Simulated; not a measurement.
Coupled-cluster diagnostics for the cluster AlO2H.

Geometry of the singlet (PBE-D4/def2-TZVP):

```csv
atom,x (Å),y (Å),z (Å)
Al1,0.7077,0.4542,0.6196
O2,-1.3177,0.3299,-1.5152
O3,-0.4845,0.0787,-0.5438
H4,1.0944,-0.8628,1.4394
```

Correlated methods freeze 7 core orbitals. The structure holds 1 bond(s) between oxygen atoms. The geometry of the singlet was relaxed on an unsound state (restricted singlet, unstable towards broken spin symmetry at other levels and untested here). Another isomer (singlet) lies 5.64 eV lower at PBE0-D4/def2-TZVP; other spin states weren't run for this one.

Q: Estimate the CCSD(T) correlation energy, the shares of MP2 and (T), T1 and the reference's ⟨S²⟩ for: charge 0, singlet, own geometry in def2-TZVPP; and the rough time on 4 threads of Arm Neoverse V1 on a shared host.

A: 
| state | basis | correlation (eV) | MP2 share (%) | (T) share (%) | T1 | ⟨S²⟩ (pure) | wall time | remarks |
| --- | --- | --- | --- | --- | --- | --- | --- | --- |
| charge 0, singlet, own geometry | def2-TZVPP | -17.489 | 94.3 | 7.2 | 0.048 | 0.00 (0.00) | 5.5 s | flagged by the program, large T1 (0.048), restricted SCF unstable |
Customary marks for T1 are 0.02 (closed shells), 0.045 (open shells) and about 0.05 (3d metals). T1 exceeds 0.02 in 1 of 1 rows and 0.045 in 1; the higher it lies, the less the single-reference result can be trusted.
